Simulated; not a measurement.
Program: an electronic-structure code.

The input (input.yaml):

```yaml
crystal:
  periodic: [false, false, false]
  atoms:
    - { symbol: C, position_ang: [0.158051, -0.349778, 1.450494] }
    - { symbol: C, position_ang: [0.537195, 0.206026, 0.066436] }
    - { symbol: O, position_ang: [0.739236, -0.886738, -0.96366] }
    - { symbol: C, position_ang: [-0.327115, -0.275901, -1.719924] }
    - { symbol: C, position_ang: [-0.584731, 0.733267, -0.85838] }
    - { symbol: F, position_ang: [-1.427917, 1.782295, -0.768927] }
    - { symbol: H, position_ang: [0.998665, -0.914104, 1.875688] }
    - { symbol: H, position_ang: [-0.712547, -1.012749, 1.371571] }
    - { symbol: H, position_ang: [-0.086314, 0.478612, 2.129233] }
    - { symbol: H, position_ang: [1.441308, 0.846034, 0.122288] }
    - { symbol: H, position_ang: [-0.67033, -0.663863, -2.684119] }
magnetization:
  spin_polarized: true
basis:
  gaussian: { orbitals: STO-3G }
hamiltonian:
  xc: pbe0
  dispersion: d4
md:
  timestep: 0.25
  n_steps: 25
  ensemble: langevin
  temperature: 500.0
  initial_velocities: maxwell_boltzmann
  seed: 175325
  friction: 0.001
```

Command:

```bash
$ dft run input.yaml --threads 1 --pin off --max-ram 2048MiB --backend cpu --events-out ev --progress --plain --runs-dir out
```

Question: What does the program answer?

Answer: The input was rejected before any iteration.

```
Error: YAML parse error: error: line 25 column 13: unknown variant `langevin`, expected one of nve, nve_milne, nvt_langevin, nvt_nose_hoover, npt_langevin
  --> <input>:25:13
   |
23 |   timestep: 0.25
24 |   n_steps: 25
25 |   ensemble: langevin
   |             ^ unknown variant `langevin`, expected one of nve, nve_milne, nvt_langevin, nvt_nose_hoover, npt_langevin
26 |   temperature: 500.0
27 |   initial_velocities: maxwell_boltzmann
```

Cost: the PBE0-D4/STO-3G dynamics run behind this (11 atoms in its input) lasted 0.02 s of wall time on one thread of Arm Neoverse V2. The host was shared with other jobs. The program was a development build.
